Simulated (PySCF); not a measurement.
Isomers of C4H5NO. Method: PySCF, TDDFT CAM-B3LYP/def2-SVPD, vertical, gas phase, core orbitals frozen in the response. Geometries: GFN2-xTB; one conformer of each isolated species. Triplets are in the Tamm–Dancoff approximation.

A. `Nc1ccoc1`
B. `O=C[C@H](C)C#N`
C. `Cc1ccon1`
D. `N#CC1COC1`

Lowest singlet levels (six at most, fewer where fewer were computed) with oscillator strengths:

1. 290 nm (f 0.000); 171 nm (f 0.003); 163 nm (f 0.014); 159 nm (f 0.009); 156 nm (f 0.008); 148 nm (f 0.044); T1 3.66 eV
2. 188 nm (f 0.005); 184 nm (f 0.129); 175 nm (f 0.033); 165 nm (f 0.028); 153 nm (f 0.001); 151 nm (f 0.000); T1 4.39 eV
3. 230 nm (f 0.003); 221 nm (f 0.081); 199 nm (f 0.001); 191 nm (f 0.012); 185 nm (f 0.029); 176 nm (f 0.011); T1 3.79 eV
4. 177 nm (f 0.001); 166 nm (f 0.000); 165 nm (f 0.013); 162 nm (f 0.000); 156 nm (f 0.011); 156 nm (f 0.006); T1 6.39 eV

Question: Match each spectrum to its molecule.

Answer: 1 = B, 2 = C, 3 = A, 4 = D.
- A: S1 at 5.38 eV, HOMO→LUMO (90%); Löwdin shares by element: HOMO carbon 58% or more, nitrogen 22% (atoms not listed hold the other 19%); LUMO hydrogen 32% or more, nitrogen 15%, carbon 13% or more (atoms not listed hold the other 40%); HOMO -7.10 and LUMO 1.37 eV.
- B: S1 at 4.28 eV, HOMO→LUMO (94%); S1 has the pattern of n→π* at C=O; HOMO -9.74 and LUMO -0.51 eV.
- C: S1 at 6.59 eV, HOMO-2→LUMO (94%); Löwdin shares by element: HOMO carbon 59% or more, nitrogen 28%; LUMO carbon 40% or more, nitrogen 19%, oxygen 18% (atoms not listed hold the other 23%); HOMO -9.08 and LUMO 0.79 eV.
- D: S1 at 6.99 eV, HOMO→LUMO+2 (47%), HOMO→LUMO (46%); Löwdin shares by element: HOMO oxygen 59%, carbon 19% or more, hydrogen 5% or more (atoms not listed hold the other 16%); LUMO carbon 40% or more, hydrogen 16% or more (atoms not listed hold the other 44%); HOMO -9.48 and LUMO 0.92 eV; point group Cs, 2 of its 6 listed states under f = 0.0005.

Time and hardware: 4 timed runs behind this (TDDFT CAM-B3LYP/def2-SVPD; inputs of 11 atoms) took 18 to 36 s of wall time each, on one thread of Intel Xeon Platinum 8375C (where recorded). Some hosts were shared, so the times are rough.
